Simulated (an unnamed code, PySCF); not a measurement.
Stretching the Si1–H2 bond in SiH4 (SMILES [SiH4]) (multiplicity 1 held, fragments rigid). Energies count from the point at 1.480 Å.
Geometry at that point (charge 0, multiplicity 1):
```xyz
5

Si     0.00000     0.00000     0.00000
H     -0.18364    -1.14635    -0.91836
H     -0.73864     1.17247    -0.52051
H      1.44017     0.32787     0.09808
H     -0.51789    -0.35400     1.34078
```

Restricted levels (R-, RO-) in cc, def2 and unpolarised 6-31G sets keep to the state of the molecule at rest. Unrestricted levels (U-) break spin symmetry where that is lower. Active spaces are followed from a long bond inwards. Curves can end on different states.

Cores are frozen in the correlated methods. Rows in 3-21G, 6-31G* carry no dispersion term and start afresh at each structure (6-31G* with six Cartesian d functions). MP2/6-31G* freezes PySCF's default core.

Run with the unnamed code with Gaussian orbitals; PySCF for 3-21G rows, 6-31G* rows. Each number belongs to the level named beside it.

```csv
level,energy at R = 4.737 Å (kJ/mol)
R-HF/3-21G,738.9
U-HF/6-31G*,317.4
R-B3LYP/6-31G*,558.7
R-B3LYP/cc-pV(T+d)Z,549.5
R-MP2/6-31G*,___
R-MP2/cc-pV(T+d)Z,541.5
R-CCSD(T)/cc-pV(T+d)Z,358.8
U-CCSD(T)/cc-pV(T+d)Z,398.7
"FIC-MRCISD on CASSCF(2,2)/cc-pV(T+d)Z",395.5
```

At this distance R-CCSD(T) (358.8 kJ/mol) falls well below U-CCSD(T) (398.7) and FIC-MRCISD (395.5): this is a failure of restricted coupled cluster on a nearly broken bond, not the bond's true energy.

Question: Some entries are withheld; supply them.

Answer: 
- R-MP2/6-31G*, energy at R = 4.737 Å (kJ/mol): 498.8

Doubts at one or more of the structures used: a restricted determinant that unrestricted orbitals would lower (R-HF/3-21G, R-B3LYP/6-31G*, R-B3LYP/cc-pV(T+d)Z, R-MP2/6-31G*, R-MP2/cc-pV(T+d)Z, R-CCSD(T)/cc-pV(T+d)Z); a spin-contaminated determinant (U-HF/6-31G*, U-CCSD(T)/cc-pV(T+d)Z); other coupled-cluster roots lie near (R-CCSD(T)/cc-pV(T+d)Z); T1 above 0.05 (R-CCSD(T)/cc-pV(T+d)Z).
